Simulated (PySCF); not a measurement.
Isomers of C3H5N3. Method: PBE0-D3(BJ)/def2-SVP geometry optimisation, gas phase in PySCF. Energies are electronic, without zero-point or thermal terms, for one conformer each. No frequencies were run at this level. Point groups hold within 0.08 Å.

Task: Order them by energy at this level, lowest first, and give relative energies in kJ/mol.
A. `CC1=CN=NN1`
B. `CN1C=NC=N1`
C. `Nc1cn[nH]c1`

Result: B (0.0), C (23.9), A (51.8).

As drawn, the highest has an N–H bond, which the lowest lacks.

```csv
SMILES,E (Eh),E rel (kJ/mol),dipole (D),point group,"A, B, C (MHz)"
Cn1cncn1,-281.04771,0.0,3.36,near Cs,"9591, 3812, 2776"
Nc1cn[nH]c1,-281.03861,23.9,2.75,–,"9368, 3526, 2569"
Cc1cnn[nH]1,-281.02799,51.8,5.02,near Cs,"9539, 3535, 2622"
```

Task: How do the relative energies change in single points at PBE0/pcSseg-1 (no added dispersion term) on the same geometries?

Result: 
```csv
SMILES,PBE0-D3(BJ)/def2-SVP (kJ/mol),PBE0/pcSseg-1 (kJ/mol),shift
Cn1cncn1,0.0,0.0,0.0
Nc1cn[nH]c1,23.9,34.1,+10.2
Cc1cnn[nH]1,51.8,55.3,+3.5
```

Each column counts from its own lowest isomer. The order is unchanged; the largest shift is 10.2 kJ/mol.

Wall-clock times with 11 atoms in the input: PBE0/pcSseg-1 NMR shielding (3 runs), 9.2 to 14 s each; PBE0-D3(BJ)/def2-SVP geometry optimisation (3 runs), 22 to 41 s each. They ran on one thread of Arm Neoverse V1 (where recorded). Each time covers all that its run computed. Some hosts were shared, so the times are rough.
